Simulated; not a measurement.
Fluorite CdF2 was calculated with PBE (plane waves, PAW).

A relaxed, unreconstructed slab of the (111) face has 18 atoms, two equal faces of 13.006 Å² each and an energy of -59232.5709 eV. A bulk cell of 9 atoms with the same orientation and in-plane k mesh has -29616.5429 eV. Energies are extrapolated to zero smearing.

Numerical settings: plane-wave cutoff 500 eV, 12×12×1 k mesh (along the axes of the cell as run), gaussian smearing 0.02 eV, scalar-relativistic PAW data made under PBE.

Worked out: γ = (E_slab − N E_bulk per atom)/2A = [-59232.5709 − 18 × (-29616.5429/9)]/(2 × 13.006) = 0.0198 eV/Å². With 16.022 J/m² per eV/Å² this is 0.32 J/m², or 0.26 eV per surface cell and face.
